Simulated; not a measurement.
C2H2FN, SMILES `NC#CF`. Charge 0, multiplicity 1. All single points use the PBE0-D4/def2-TZVP geometry. It is one conformer, not always the lowest.

```xyz
6

N     0.152   -1.110   -0.282
C    -0.136    0.166    0.070
C    -0.456    1.269    0.391
F    -0.795    2.457    0.736
H     0.809   -1.566    0.334
H     0.426   -1.216   -1.248
```

**Question.** What is the dipole moment at ωB97M-V/def2-TZVPP? (Estimate.)

**Answer.** The calculation gave: 2.19 D, with components (1.54, -1.40, -0.68) D in this frame, pointing from negative to positive charge.

**Question.** And with PBE, r2SCAN, B3LYP? (Estimate.)

**Answer.** The program gave: PBE 2.12 D, r2SCAN 2.17 D, B3LYP 2.21 D.

**Question.** Give the Mulliken charges with ωB97M-V, r2SCAN, PBE in def2-TZVPP. (Estimate.)

**Answer.** The calculation gave: 
```tsv
atom	ωB97M-V	r2SCAN	PBE
N1	-0.28	-0.36	-0.29
C2	0.11	0.10	0.10
C3	0.04	0.06	-0.07
F4	-0.16	-0.16	-0.12
H5	0.15	0.18	0.18
H6	0.15	0.18	0.18
```

B3LYP here is the variant with VWN-RPA as its local correlation; programs differ in this.

Wall times of runs on this molecule (6 atoms): PBE0-D4/def2-TZVPP single point, 1.1 s; B97M-V/def2-TZVPP single point, 2 s; PBE0-D4/def2-TZVP relaxation, 14 s; PBE0-D4/def2-TZVP vibrational analysis, 45 s. They ran on 2 threads of Intel Xeon 6975P-C. The hosts were shared, so the times are rough. The program was a development build.
